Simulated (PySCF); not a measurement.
The PySCF input:
```python
from pyscf import gto, scf, dft

mol = gto.M(
    atom='''
O     0.067350    0.705452   -0.040791
O     0.028328   -0.596001   -0.020358
H    -0.765423   -0.875604    0.489191
''',
    basis='def2-svp',
    charge=0,
    spin=1,
    verbose=4,
)

mf = dft.UKS(mol)
mf.xc = 'lda,vwn'
mf.kernel()
mf.analyze()
```

### Question
Estimate the nuclear repulsion energy that SVWN5/def2-SVP run with PySCF returns for this input.

### Answer
32.5822 Eh

### Question
What is the computed HOMO energy (SVWN5/def2-SVP)?

### Answer
-5.54 eV

### Question
Predict the <S^2> from SVWN5/def2-SVP.

### Answer
0.751

These values belong to the state on which the SCF converged, which isn't shown to be the lowest.
